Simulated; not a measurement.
Cubic perovskite KNbO3 (cubic high-temperature phase) was calculated with PBE0 (plane waves, PAW).

Run with plane-wave cutoff 520 eV, 6×6×6 k mesh, no spin polarisation, scalar-relativistic PAW data made under PBE.

Cell (relaxed at this level):

```yaml
crystal:
  lattice:
    - [3.98045, 0.00000, 0.00000]
    - [0.00000, 3.98045, 0.00000]
    - [0.00000, 0.00000, 3.98045]
  atoms:
    - { symbol: K, position: [0.00000, 0.00000, 0.00000] }
    - { symbol: Nb, position: [0.50000, 0.50000, 0.50000] }
    - { symbol: O, position: [0.50000, 0.00000, 0.50000] }
    - { symbol: O, position: [0.00000, 0.50000, 0.50000] }
    - { symbol: O, position: [0.50000, 0.50000, 0.00000] }
```

Problem. Estimate the Young modulus, elastic constant C12, elastic constant C11, Voigt–Reuss–Hill bulk modulus and elastic constant C44 that the calculation returns.

Solution. 
* **Young modulus**: 321 GPa
* **elastic constant C12**: 85.7 GPa
* **elastic constant C11**: 437 GPa
* **Voigt–Reuss–Hill bulk modulus**: 203 GPa
* **elastic constant C44**: 106 GPa

Note: the relaxation could not lower the start's symmetry, so the cell can be a saddle point above a distorted one.

Elastic constants are with the ions relaxed.

Static lattice: no zero-point or thermal effects.
